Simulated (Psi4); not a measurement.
CH₃Cl, charge -1, doublet, at the geometry of the source list (a state made from the parent by changing its charge; the spin is typed, not shown lowest) (a gas-phase anion, which may not be bound at this level). Base run: TPSS/def2-SV(P) (Psi4 1.11).

Input for Psi4:
```
memory 2 GB

molecule mol {
-1 2
  C    -0.149500   -0.008000   -0.003900
  Cl    1.620700    0.086600    0.042100
  H    -0.435900   -0.647800   -0.832500
  H    -0.493700   -0.425300    0.937000
  H    -0.541500    0.994500   -0.142800
}

set basis def2-sv(p)
set reference uks

energy('tpss')
print_variables()
```

The base run was repeated with changes; each row names its change, and settings that it needs were set with it.

| change | ΔE vs base (mEh) | SCF cycles | grid points | basis functions |
|---|---|---|---|---|
| base | 0.000 | 10 | 107444 | 38 |
| df_basis_scf = cc-pvtz-jkfit | -0.318 | 10 | 107444 | 38 |
| dft_basis_tolerance = 1e-8 | 0.000 | 10 | 106104 | 38 |
| d_convergence = 1e-10 | 0.000 | 15 | 107444 | 38 |
| scf_type = direct | 0.061 | 14 | 107444 | 38 |
| dft_spherical_points = 110 | -0.019 | 10 | 39269 | 38 |
| diis_max_vecs = 15 | 0.000 | 10 | 107444 | 38 |
| d_convergence = 1e-4 | 0.000 | 8 | 107444 | 38 |
| dft_radial_scheme = multiexp | 0.022 | 10 | 112561 | 38 |
| damping_percentage = 50 | 0.000 | 85 | 107444 | 38 |
| e_convergence = 1e-8 | 0.000 | 10 | 107444 | 38 |
| dft_pruning_scheme = treutler | -0.018 | 10 | 59256 | 38 |
| df_basis_scf = def2-universal-jkfit | 0.000 | 10 | 107444 | 38 |

Open shells are given as the SCF converged; they aren't shown to be the lowest states, and a large step between rows can be another state.

A gas-phase anion may not be bound at this level; its values then depend on the basis.
